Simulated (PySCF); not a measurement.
Gas-phase reaction: 3 CH3SiF3 + CH3C(CH3)2CH3 → 2 (CH3)3SiF + 2 CHF3 + SiHF

Energies from PySCF, thermal terms from the rigid-rotor harmonic-oscillator model, ideal gas at 1 bar. † marks an energy on the PBE0/def2-TZVP geometry and frequencies; other levels use their own. MP2 freezes the core. 6-31G* has spherical d functions here. All species are closed-shell singlets. B3LYP is the form with VWN-RPA correlation. SiHF: computed as isolated molecules; such fragments, hydroxides, amides, oligomers or adducts are transient or little studied in the gas. MP2 isn't extrapolated to the basis-set limit; its ΔH°(298 K) is 1204.8 kJ in def2-SVP and 1344.7 kJ in def2-TZVPP. The harmonic model lacks anharmonicity and excited electronic states, which grow with temperature; levels with a mode under 35 cm⁻¹ are left out. Internal rotation in CH3SiF3, CH3C(CH3)2CH3, (CH3)3SiF is treated as a harmonic vibration of one conformer, which makes the entropy rough.

ΔH° and ΔS° at 298 K: B3LYP/6-31G* 1173 kJ, 212 J/K; HF/def2-TZVP† 1279 kJ, 212 J/K; MP2/def2-TZVPP† 1345 kJ, 212 J/K; LDA/def2-TZVP† 1221 kJ, 212 J/K.

With the heat capacities included, give log10 K (1 bar) at 600, 800, 1200, 1800, 2000 K from B3LYP/6-31G*, HF/def2-TZVP†, MP2/def2-TZVPP†, LDA/def2-TZVP†.


```json
[
 {"T (K)": "600", "B3LYP/6-31G*": "-91.0", "HF/def2-TZVP†": "-100.2", "MP2/def2-TZVPP†": "-106.0", "LDA/def2-TZVP†": "-95.2"},
 {"T (K)": "800", "B3LYP/6-31G*": "-65.5", "HF/def2-TZVP†": "-72.4", "MP2/def2-TZVPP†": "-76.7", "LDA/def2-TZVP†": "-68.6"},
 {"T (K)": "1200", "B3LYP/6-31G*": "-40.0", "HF/def2-TZVP†": "-44.6", "MP2/def2-TZVPP†": "-47.5", "LDA/def2-TZVP†": "-42.1"},
 {"T (K)": "1800", "B3LYP/6-31G*": "-23.1", "HF/def2-TZVP†": "-26.2", "MP2/def2-TZVPP†": "-28.1", "LDA/def2-TZVP†": "-24.5"},
 {"T (K)": "2000", "B3LYP/6-31G*": "-19.8", "HF/def2-TZVP†": "-22.5", "MP2/def2-TZVPP†": "-24.2", "LDA/def2-TZVP†": "-21.0"}
]
```
